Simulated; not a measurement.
**Nudged elastic band run: AlClFH2**

The input (input.yaml):

```yaml
crystal:
  periodic: [false, false, false]
  atoms:
    - { symbol: Al, position_ang: [0.016591, 0.0, -0.181184] }
    - { symbol: Cl, position_ang: [-0.028485, 0.0, 1.912134] }
    - { symbol: H, position_ang: [1.346292, 0.0, -1.000216] }
    - { symbol: F, position_ang: [-1.440462, 0.0, -0.977614] }
    - { symbol: H, position_ang: [-0.006436, 0.0, 5.251878] }
magnetization:
  spin_polarized: true
  initial_magnetization: 1
basis:
  gaussian: { orbitals: def2-SVP }
hamiltonian:
  xc: b3lyp
neb:
  order_check: false
  images: 7
  f_tol: 0.03
  max_iterations: 60
  final_atoms:
    - { symbol: Al, position_ang: [0.0309931, -0.5129767, -0.16391041] }
    - { symbol: Cl, position_ang: [-0.54858006, -0.52999163, 2.69592515] }
    - { symbol: H, position_ang: [1.31434869, 0.37578012, 0.24378032] }
    - { symbol: F, position_ang: [-1.32982134, 0.35438811, -0.63125326] }
    - { symbol: H, position_ang: [0.42055961, 0.31280009, 2.8604562] }
  initial_path:
    images:
      - { positions_ang: [[0.016591, 0.0, -0.181184], [-0.028485, 0.0, 1.912134], [1.346292, 0.0, -1.000216], [-1.440462, 0.0, -0.977614], [-0.006436, 0.0, 5.251878]] }
      - { positions_ang: [[0.01253311, 0.0, -0.13588606], [-0.02149652, 0.0, 2.0541024], [1.34762885, 0.0, -0.94503877], [-1.44605576, 0.0, -0.94458993], [-0.00510968, 0.0, 4.97641037]] }
      - { positions_ang: [[0.00847521, 0.0, -0.09058813], [-0.01450803, 0.0, 2.19607079], [1.34896571, 0.0, -0.88986155], [-1.45164953, 0.0, -0.91156585], [-0.00378336, 0.0, 4.70094274]] }
      - { positions_ang: [[0.00441732, 0.0, -0.04529019], [-0.00751955, 0.0, 2.33803919], [1.35030256, 0.0, -0.83468432], [-1.45724329, 0.0, -0.87854178], [-0.00245704, 0.0, 4.42547511]] }
      - { positions_ang: [[0.00035943, 0.0, 7.74e-06], [-0.00053107, 0.0, 2.48000758], [1.35163942, 0.0, -0.7795071], [-1.46283706, 0.0, -0.8455177], [-0.00113072, 0.0, 4.15000748]] }
      - { positions_ang: [[0.00801785, -0.12824418, -0.04097179], [-0.13754332, -0.13249791, 2.53398697], [1.34231674, 0.09394503, -0.52368524], [-1.42958313, 0.08859703, -0.79195159], [0.10429186, 0.07820002, 3.82761966]] }
      - { positions_ang: [[0.01567627, -0.25648835, -0.08195133], [-0.27455556, -0.26499581, 2.58796636], [1.33299405, 0.18789006, -0.26786339], [-1.3963292, 0.17719406, -0.73838548], [0.20971444, 0.15640005, 3.50523184]] }
      - { positions_ang: [[0.02333469, -0.38473253, -0.12293087], [-0.41156781, -0.39749372, 2.64194576], [1.32367137, 0.28183509, -0.01204153], [-1.36307527, 0.26579108, -0.68481937], [0.31513702, 0.23460007, 3.18284402]] }
      - { positions_ang: [[0.0309931, -0.5129767, -0.16391041], [-0.54858006, -0.52999163, 2.69592515], [1.31434869, 0.37578012, 0.24378032], [-1.32982134, 0.35438811, -0.63125326], [0.42055961, 0.31280009, 2.8604562]] }
```

Launched with:

```bash
$ dft run input.yaml --threads 1 --pin off --max-ram 2048MiB --backend cpu --events-out ev --progress --plain --runs-dir out
```

Output, in part (warnings, iteration lines, the closing report on the highest movable image, with atoms numbered from 0):

```
NEB end point (image 0): max|allowed force component| = 1.404e-3 eV/Å (the criterion of neb.relax_end_points is 1.000e-2)
NEB end point (image 8): max|allowed force component| = 2.327e-2 eV/Å (the criterion of neb.relax_end_points is 1.000e-2)
NEB iter   1: max|band force component| = 6.866e0 eV/Å  barrier→ = 1.9179 eV  barrier← = 1.5583 eV  Δτ_max = 0.2000 Å  (251 SCF iters)
NEB iter   2: max|band force component| = 2.456e0 eV/Å  barrier→ = 0.8297 eV  barrier← = 0.4700 eV  Δτ_max = 0.2000 Å  (208 SCF iters)
NEB iter   3: max|band force component| = 1.088e0 eV/Å  barrier→ = 0.7859 eV  barrier← = 0.4262 eV  Δτ_max = 0.2000 Å  (209 SCF iters)
NEB iter   4: max|band force component| = 6.762e-1 eV/Å  barrier→ = 0.7112 eV  barrier← = 0.3515 eV  Δτ_max = 0.1602 Å  (204 SCF iters)
NEB iter   5: max|band force component| = 6.035e-1 eV/Å  barrier→ = 0.6504 eV  barrier← = 0.2907 eV  Δτ_max = 0.1980 Å  (198 SCF iters)
NEB iter   6: max|band force component| = 1.025e0 eV/Å  barrier→ = 0.5105 eV  barrier← = 0.1508 eV  Δτ_max = 0.1000 Å  (204 SCF iters)
NEB iter   7: max|band force component| = 3.855e-1 eV/Å  barrier→ = 0.4960 eV  barrier← = 0.1363 eV  CI = image 5  Δτ_max = 0.2000 Å  (195 SCF iters)
NEB iter   8: max|band force component| = 7.005e-1 eV/Å  barrier→ = 0.5212 eV  barrier← = 0.1615 eV  CI = image 5  Δτ_max = 0.2000 Å  (199 SCF iters)
NEB iter   9: max|band force component| = 9.912e-1 eV/Å  barrier→ = 0.5414 eV  barrier← = 0.1817 eV  CI = image 5  Δτ_max = 0.2000 Å  (201 SCF iters)
NEB iter  10: max|band force component| = 1.361e0 eV/Å  barrier→ = 0.5712 eV  barrier← = 0.2115 eV  CI = image 5  Δτ_max = 0.1965 Å  (198 SCF iters)
NEB iter  11: max|band force component| = 1.942e0 eV/Å  barrier→ = 0.8300 eV  barrier← = 0.4703 eV  CI = image 5  Δτ_max = 0.1984 Å  (194 SCF iters)
NEB iter  12: max|band force component| = 1.197e0 eV/Å  barrier→ = 0.8516 eV  barrier← = 0.4919 eV  CI = image 5  Δτ_max = 0.1989 Å  (204 SCF iters)
NEB iter  13: max|band force component| = 8.763e-1 eV/Å  barrier→ = 0.7059 eV  barrier← = 0.3462 eV  CI = image 5  Δτ_max = 0.1993 Å  (199 SCF iters)
NEB iter  14: max|band force component| = 5.719e-1 eV/Å  barrier→ = 0.6967 eV  barrier← = 0.3371 eV  CI = image 5  Δτ_max = 0.1982 Å  (194 SCF iters)
NEB iter  15: max|band force component| = 3.726e-1 eV/Å  barrier→ = 0.7676 eV  barrier← = 0.4079 eV  CI = image 5  Δτ_max = 0.1108 Å  (194 SCF iters)
NEB iter  16: max|band force component| = 2.574e-1 eV/Å  barrier→ = 0.7600 eV  barrier← = 0.4003 eV  CI = image 5  Δτ_max = 0.1956 Å  (186 SCF iters)
NEB iter  17: max|band force component| = 5.277e-1 eV/Å  barrier→ = 0.7599 eV  barrier← = 0.4002 eV  CI = image 5  Δτ_max = 0.1001 Å  (186 SCF iters)
NEB iter  18: max|band force component| = 3.429e-1 eV/Å  barrier→ = 0.7591 eV  barrier← = 0.3994 eV  CI = image 5  Δτ_max = 0.1012 Å  (183 SCF iters)
NEB iter  19: max|band force component| = 3.334e-1 eV/Å  barrier→ = 0.7589 eV  barrier← = 0.3992 eV  CI = image 5  Δτ_max = 0.1012 Å  (189 SCF iters)
NEB iter  20: max|band force component| = 1.790e-1 eV/Å  barrier→ = 0.7584 eV  barrier← = 0.3987 eV  CI = image 5  Δτ_max = 0.0955 Å  (184 SCF iters)
NEB iter  21: max|band force component| = 4.696e-2 eV/Å  barrier→ = 0.7583 eV  barrier← = 0.3987 eV  CI = image 5  Δτ_max = 0.0488 Å  (182 SCF iters)
NEB iter  22: max|band force component| = 3.844e-2 eV/Å  barrier→ = 0.7583 eV  barrier← = 0.3987 eV  CI = image 5  Δτ_max = 0.0403 Å  (162 SCF iters)
NEB iter  23: max|band force component| = 1.947e-2 eV/Å  barrier→ = 0.7583 eV  barrier← = 0.3987 eV  CI = image 5  Δτ_max = 0.0000 Å  (361 SCF iters)
Total energy: -21862.06964953 eV, -803.4162409774 hartree
Atom 0 at     0.022774    -0.311163     0.098668 Å, force     0.001627    -0.000790     0.000993 eV/Å
Atom 1 at    -0.074428    -0.549026     2.365454 Å, force    -0.000160    -0.000126     0.000471 eV/Å
Atom 2 at     1.399841     0.180328    -0.499642 Å, force     0.001187     0.000112    -0.001031 eV/Å
Atom 3 at    -1.409615     0.282354    -0.522371 Å, force    -0.002461     0.000798    -0.000895 eV/Å
Atom 4 at    -0.051072     0.397506     3.562890 Å, force    -0.000193     0.000006     0.000461 eV/Å
Dipole moment:     0.222745    -0.121375     0.235624 e Å
```

The run converged. A structure lower than the first end lies on the path between it and the top, so the climb from that side starts below the end, which may itself be a saddle point or a shallow side well. A vibrational analysis at the climbing image gives one clearly imaginary mode, 715i cm⁻¹: a first-order saddle point.

Final band (atoms are numbered from 1 in the order of the input):

```tsv
image	path coordinate (Å)	energy (eV)	Al1–Cl2 (Å)	Cl2–H5 (Å)
0	0.00	0.00	2.09	3.34
1	0.93	0.00	2.09	3.34
2	1.86	0.00	2.09	3.26
3	2.79	0.00	2.09	3.86
4	3.72	0.01	2.10	2.78
5	4.65	0.76	2.28	1.53
6	5.30	0.39	2.88	1.30
7	5.94	0.36	2.90	1.29
8	6.59	0.36	2.92	1.29
```

Time of the run: 7.5 min on 1 thread of Arm Neoverse V1, with other jobs on the host, peak memory 0.14 GiB.
